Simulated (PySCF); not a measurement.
One ligand Y is varied and pulled off as a radical: Zn(NH2)1–Y. All species are isolated molecules in the gas phase. One relaxed conformer stands for each flexible species; it need not be the lowest. Multiplicities are imposed; where one is given, others were not computed. Strings in code marks are SMILES.

Method: TPSSh-D3(BJ)/def2-TZVP // TPSS-D3(BJ)/def2-SVP in PySCF 2.14.0. 

| species | charge on the central atom (meta-Löwdin) (e) | mean distance from the central atom to its bonded neighbours (Å) | charge on the central atom (Mulliken) (e) | coordination number |
|---|---|---|---|---|
| ligand removed as a radical ([Zn(NH2)], doublet) | 0.55 | 1.920 | 0.21 | 1 |
| Y = NH2 ([Zn(NH2)2]) | 1.12 | 1.830 | 0.44 | 2 |
| Y = CH3 ([Zn(NH2)(CH3)]) | … | 1.888 | … | 2 |
| free radical OH | – | – | – | – |
| free radical NH2 (`[NH2]`) | – | – | – | – |
| free radical N(CH3)2 | – | – | – | – |

Problem. Complete the blanks.

Solution. 
- Y = CH3 ([Zn(NH2)(CH3)]), charge on the central atom (meta-Löwdin) (e): 1.07
- Y = CH3 ([Zn(NH2)(CH3)]), charge on the central atom (Mulliken) (e): 0.39
